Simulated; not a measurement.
Debugging a single point in a Gaussian basis of C3H3ClO2, SMILES O=C=C(O)CCl (Python API).

`c3h3clo2.py`:
```python
"""Single point of C3H3ClO2."""

from pathlib import Path
import json

import dft as az

geometry = (
    az.Crystal.molecule()
    .atom("O", [1.4462, -2.4765, 0.4518])
    .atom("C", [0.9337, -1.4007, 0.12])
    .atom("C", [0.366, -0.2569, -0.2154])
    .atom("O", [1.0464, 0.4202, -1.277])
    .atom("C", [-0.7901, 0.3143, 0.4748])
    .atom("Cl", [-1.1877, 1.9635, -0.1212])
    .atom("H", [0.5136, 1.252, -1.3917])
    .atom("H", [-1.6343, -0.2923, 0.3319])
    .atom("H", [1.4462, -2.4765, 0.4518])
)

base = (
    geometry.calculation()
    .basis(gaussian="def2-SVP")
    .functional("revpbe0")
    .orbitals()
)
out = base.run(runs_dir="c3h3clo2_runs")
rep = out.report

print("reference energy %16.6f eV" % rep["reference_energy_ev"])
print("total energy     %16.6f eV" % rep["free_energy_ev"])
print("occupied orbitals outside the frozen core (up, down):", rep["n_occupied"], " frozen:", rep["n_frozen"], " virtual:", rep["n_virtual"])

state = rep["mean_field"]["state"]
print(f"mean field: {state['energy']['hartree']:.7f} Ha, <S^2> = {abs(state['spin_squared']):.4f}, stability: {state.get('stability', {}).get('kind')}")

lines = Path(rep["orbitals_path"]).read_text().splitlines()
field_of = lambda key: [line.split("=")[1].strip() for line in lines if line.startswith(key)]
orbitals = [(27.211386 * float(e), s, float(n)) for e, s, n in zip(field_of("Ene="), field_of("Spin="), field_of("Occup="))]
homo = max(e for e, _, n in orbitals if n > 0.5)
lumo = min(e for e, _, n in orbitals if n < 0.5)
for e, spin, n in sorted(orbitals):
    if homo - 10 < e < lumo + 5:
        print(f"{spin:6s} {e:10.3f} eV  occupation {n:.0f}")
with open("c3h3clo2.json", "w") as handle:
    json.dump({k: rep[k] for k in ("free_energy_ev", "reference_energy_ev", "n_occupied", "n_virtual")}, handle, indent=1)
```

```console
$ python c3h3clo2.py
Traceback (most recent call last):
  File "c3h3clo2.py", line 27, in <module>
    out = base.run(runs_dir="c3h3clo2_runs")
  ...
dft.GaussianBasisError: two nuclei lie on one point
```
(Library frames cut from the traceback.)

What is wrong, and how is it mended?

The change:

```diff
--- before
+++ after
@@ -17,3 +17,3 @@
     .atom("H", [-1.6343, -0.2923, 0.3319])
-    .atom("H", [1.4462, -2.4765, 0.4518])
+    .atom("H", [-0.6052, 0.4302, 1.6096])
 )
```

After the fix:

`python c3h3clo2.py` gives:
```text
reference energy    -19759.362145 eV
total energy        -19759.362145 eV
occupied orbitals outside the frozen core (up, down): [27, 27]  frozen: 0  virtual: [76, 76]
mean field: -726.1431654 Ha, <S^2> = 0.0000, stability: minimum
Alpha     -15.185 eV  occupation 2
Alpha     -15.053 eV  occupation 2
Alpha     -13.995 eV  occupation 2
Alpha     -13.888 eV  occupation 2
Alpha     -12.458 eV  occupation 2
Alpha     -12.078 eV  occupation 2
Alpha     -11.606 eV  occupation 2
Alpha     -10.868 eV  occupation 2
Alpha     -10.239 eV  occupation 2
Alpha      -9.604 eV  occupation 2
Alpha      -9.319 eV  occupation 2
Alpha      -6.094 eV  occupation 2
Alpha      -2.071 eV  occupation 0
Alpha       0.679 eV  occupation 0
Alpha       0.949 eV  occupation 0
Alpha       1.666 eV  occupation 0
Alpha       2.856 eV  occupation 0
```

File `c3h3clo2.json` afterwards:
```json
{
 "free_energy_ev": -19759.362144848837,
 "reference_energy_ev": -19759.362144848837,
 "n_occupied": [
  27,
  27
 ],
 "n_virtual": [
  76,
  76
 ]
}
```

Total energies depend on the basis set; only differences at equal settings carry meaning. The geometry is a force-field or estimated start, not a minimum of this method, and the basis set is short of its limit. Alpha marks a spatial orbital of a restricted run, filled by both spins. Levels such as HOMO and LUMO are orbital energies: with these approximate functionals they aren't the ionisation energy and electron affinity, and their gap isn't the fundamental gap. Run time: 3 s on 1 thread of Arm Neoverse V2, with other jobs on the host, peak memory 0.29 GiB.
